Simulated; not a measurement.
One start relaxed at several levels (unnamed code in cc-pVDZ; correlated levels with the program's default frozen cores; the program runs unrestricted): HN, multiplicity 3.

```xyz
2

N      0.5021     0.0106    -0.0207
H     -0.5021    -0.0106     0.0207
```
Charge 0, spin multiplicity 3.

FCI started from a stationary point reached with frozen-core CCSD(T)/cc-pVDZ. Bonds are judged by distance (1.2 times the sum of covalent radii, 1.32 for bridging hydrogen, 1.5 where pieces are held stiffly; atoms across a flat four-ring of two O, N, S or halogen bridges, and doubly bridged s-block atoms, are not joined).

The multiplicity alone is fixed; the levels may sit in different spatial states.

| level | first stationary point | lowering from it (kcal/mol) | final structure | point group | N–H bonds (Å) | lowest mode (cm⁻¹) | rough cost (core-s, shared machine) |
|---|---|---|---|---|---|---|---|
| HF | minimum | 0.0 | same bonds | C∞v | 1.031 | 3478 | 2 |
| PBE0 | minimum | 0.0 | same bonds | C∞v | 1.051 | 3251 | 5 |
| MP2 | minimum | 0.0 | same bonds | C∞v | 1.046 | 3339 | 3 |
| CCSD(T) | minimum | 0.0 | same bonds | C∞v | 1.056 | 3197 | 10 |
| FCI | minimum | 0.0 | same bonds | C∞v | 1.056 | 3188 | 30 (from a pre-relaxed start) |

No other multiplicity that converged ends lower.
HF, PBE0: At the end point <S²> = 2.01.
MP2, CCSD(T): At the end point <S²> of the reference = 2.01.
FCI: Full CI is exact only within this basis and frozen core, and gives the lowest state of the symmetry of its starting determinant.
